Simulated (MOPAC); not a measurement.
**C4H6O2 (SMILES O=CCC1CO1) at RM1**

What is the vertical ionisation energy of C4H6O2 at RM1? 

The results are computed with MOPAC 23.2.5.

7 further runs of the same task are left out: 2 that didn't finish, 5 set aside as unsound or not needed.

## (1) The structure to begin with

The species is C4H6O2 (12 atoms), meant as a singlet with charge 0. As SMILES, `O=CCC1CO1`. Geometry: optimised at RM1. This is one conformer, not always the lowest.

Bond lengths: O1–C2 1.214 Å, C2–C3 1.507 Å, C3–C4 1.508 Å, C4–C5 1.501 Å, C4–O6 1.419 Å, C5–O6 1.420 Å, C2–H7 1.107 Å, C3–H8 1.112 Å, C3–H9 1.112 Å, C4–H10 1.108 Å, C5–H11 1.098 Å, C5–H12 1.099 Å. Some angles: O1–C2–C3 122.9°, C2–C3–C4 112.1°, C3–C4–C5 120.2°, C3–C4–O6 114.7°, C5–C4–O6 58.1°, C4–C5–O6 58.0°, C4–O6–C5 63.9°, O1–C2–H7 122.0°, C3–C2–H7 115.1°, C2–C3–H8 109.4°.

## (2) The harmonic vibrations at RM1

c4h6o2.mop reads:

```
SINGLET THERMO(200,600,200) FORCE RM1 AUX(PRECISION=9) THREADS=1
C4H6O2

O     -0.662651 +1    -1.673950 +1    -1.433153 +1
C     -1.345927 +1    -1.111849 +1    -0.602305 +1
C     -0.914572 +1     0.152998 +1     0.093459 +1
C      0.489394 +1     0.556297 +1    -0.280490 +1
C      1.628455 +1     0.284538 +1     0.659019 +1
O      1.050193 +1     1.575557 +1     0.531345 +1
H     -2.340951 +1    -1.495626 +1    -0.305072 +1
H     -1.029131 +1     0.028128 +1     1.191989 +1
H     -1.620854 +1     0.972144 +1    -0.166158 +1
H      0.664931 +1     0.641219 +1    -1.371068 +1
H      1.487092 +1    -0.232049 +1     1.618046 +1
H      2.658181 +1     0.160578 +1     0.296665 +1
```

The run is started by

```bash
$ mopac c4h6o2.mop
```

c4h6o2.out:

```text
MOPAC v23.2.5
RM1 CALCULATION RESULTS
[...]
           Empirical Formula: C4 H6 O2  =    12 atoms
      MOLECULAR POINT GROUP   :   C1
[...]
 DIPOLE           X         Y         Z       TOTAL
 POINT-CHG.     0.881    -1.262    -0.464     1.607
 HYBRID         0.500     0.099    -0.028     0.511
 SUM            1.381    -1.163    -0.492     1.872
          GRADIENT NORM =   0.00801
[...]
          ZERO POINT ENERGY      58.853 KCAL/MOL
[...]
 FREQUENCY            46.34         C  4 -- C  5         +15.6% (904.8%)      0.0%
[...]
 FREQUENCY            84.25         C  2 -- C  3         +28.2% (605.4%)      0.0%
[...]
 FREQUENCY          2980.71         C  4 -- H 10         +84.6% ( 93.4%)    100.0%
[...]
 FREQUENCY          2993.78         C  3 -- H  8         +52.8% ( 72.1%)     97.8%
[...]
 FREQUENCY          3022.17         C  5 -- H 11         +47.9% ( 71.2%)     97.6%
[...]
 FREQUENCY          3037.49         C  5 -- H 12         +50.0% ( 70.7%)     95.6%
[...]
   TEMP. (K)   PARTITION FUNCTION   H.O.F.    ENTHALPY  HEAT CAPACITY ENTROPY
                                   KCAL/MOL   CAL/MOLE    CAL/K/MOL  CAL/K/MOL
 298.00  VIB.     0.3658D+02                  2109.3511    14.4274    14.2312
         ROT.     0.1364D+06                   888.2803     2.9808    26.4755
         INT.     0.4988D+07                  2997.6314    17.4082    40.7068
         TRA.     0.7722D+27                  1480.4672     4.9680    39.2693
         TOT.                      -41.337    4478.0986    22.3762    79.9761
 200.00  VIB.     0.1127D+02                   973.0059     9.0093     9.6790
         ROT.     0.7497D+05                   596.1613     2.9808    25.2869
[...]
           FORCE CONSTANT IN CARTESIAN COORDINATES (Millidynes/A)
    ATOM   CHEMICAL       X               Y               Z
   NUMBER   SYMBOL  FORCE CONSTANT  FORCE CONSTANT  FORCE CONSTANT
      1       O       15.849803        1.131744        0.297447
      2       C       17.380524        7.930115        2.822180
      3       C        8.366798        8.441192        7.387412
      4       C        7.482034       10.378022        8.120340
      5       C        7.759258        5.447432       11.924270
      6       O        5.339481        6.922605        4.550034
      7       H        1.898267        3.662296        0.330478
      8       H        2.593595        0.783325        2.889925
      9       H        1.823878        0.695069        3.617778
     10       H        2.862151        0.842751        2.646226
[...]
 * JOB ENDED NORMALLY *
[...]
```

It took 0.32 s on 1 thread of Arm Neoverse N1, shared host.

## (3) The doublet cation: a single-point energy at RM1

run.mop reads:

```
RM1 CHARGE=1 1SCF UHF DOUBLET DISP THREADS=1 AUX(PRECISION=6)
C4H6O2

O -0.662651 1 -1.673950 1 -1.433153 1
C -1.345927 1 -1.111849 1 -0.602305 1
C -0.914572 1 0.152998 1 0.093459 1
C 0.489394 1 0.556297 1 -0.280490 1
C 1.628455 1 0.284538 1 0.659019 1
O 1.050193 1 1.575557 1 0.531345 1
H -2.340951 1 -1.495626 1 -0.305072 1
H -1.029131 1 0.028128 1 1.191989 1
H -1.620854 1 0.972144 1 -0.166158 1
H 0.664931 1 0.641219 1 -1.371068 1
H 1.487092 1 -0.232049 1 1.618046 1
H 2.658181 1 0.160578 1 0.296665 1
```

The run is started by

```bash
$ mopac run.mop
```

run.out, cut to the lines that bear on the results:

```text
MOPAC v23.2.5
RM1 CALCULATION RESULTS
[...]
           Empirical Formula: C4 H6 O2  =    12 atoms
      MOLECULAR POINT GROUP   :   C1
[...]
     SCF FIELD WAS ACHIEVED
[...]
                              SUM =        189.78243 KCAL/MOL = FINAL HEAT OF FORMATION
          TOTAL ENERGY            =      -1207.44795 EV
          ELECTRONIC ENERGY       =      -4151.17779 EV
          CORE-CORE REPULSION     =       2943.72984 EV
          COSMO AREA              =        121.61 SQUARE ANGSTROMS
          COSMO VOLUME            =        109.16 CUBIC ANGSTROMS
          IONIZATION POTENTIAL    =         15.417308 EV
          ALPHA SOMO LUMO (EV)    =        -15.455 -7.154
          BETA  SOMO LUMO (EV)    =        -15.417 -9.271
          NO. OF ALPHA ELECTRONS  =         17
          NO. OF BETA  ELECTRONS  =         16
          MOLECULAR WEIGHT        =         86.0902         POINT GROUP:  C1
[...]
                             CARTESIAN COORDINATES
   1    O       -0.662651000    -1.673950000    -1.433153000
[...]
              NET ATOMIC CHARGES AND DIPOLE CONTRIBUTIONS
  ATOM NO.   TYPE          CHARGE      No. of ELECS.   s-Pop       p-Pop
    1          O           0.177231        5.8228     1.90795     3.91482
    2          C           0.233372        3.7666     1.27143     2.49519
    3          C          -0.153902        4.1539     1.19095     2.96295
    4          C          -0.091994        4.0920     1.18672     2.90527
    5          C          -0.038201        4.0382     1.18904     2.84916
    6          O          -0.175111        6.1751     1.91996     4.25515
    7          H           0.264780        0.7352     0.73522
    8          H           0.179977        0.8200     0.82002
    9          H           0.190837        0.8092     0.80916
   10          H           0.152547        0.8475     0.84745
   11          H           0.119127        0.8809     0.88087
   12          H           0.141338        0.8587     0.85866
 DIPOLE           X         Y         Z       TOTAL
 POINT-CHG.    -5.245    -4.786    -0.974     7.167
 HYBRID        -0.435    -0.120     0.038     0.453
 SUM           -5.680    -4.906    -0.936     7.563
[...]
                    (S**2)  =    0.764080
[...]
 * JOB ENDED NORMALLY *
[...]
```

Run time: 0.04 s. Hardware: 1 thread of Arm Neoverse N1, shared host.

## (4) Results

At RM1:

| quantity | value |
| --- | --- |
| run 2, RM1: heat of formation | -41.3 kcal/mol |
| run 2, RM1: lowest harmonic wavenumber | 46 cm⁻¹ |
| run 2, RM1: highest harmonic wavenumber | 3037 cm⁻¹ |
| run 2, RM1: zero-point energy | 246.2 kJ/mol |
| doublet cation: total energy | -44.37289 Eh |
| doublet cation: HOMO energy (over α and β) | -15.42 eV |
| doublet cation: LUMO energy (over α and β) | -9.27 eV |
| doublet cation: heat of formation | 189.8 kcal/mol |
| doublet cation: ⟨S²⟩ | 0.764 |
| vertical ionisation energy (to the doublet cation) | 10.022 eV |

What this shows: Removing an electron at fixed nuclei costs 10.02 eV (967 kJ/mol). All 30 modes (run 2, RM1) are real, so the shape is a minimum at this level.
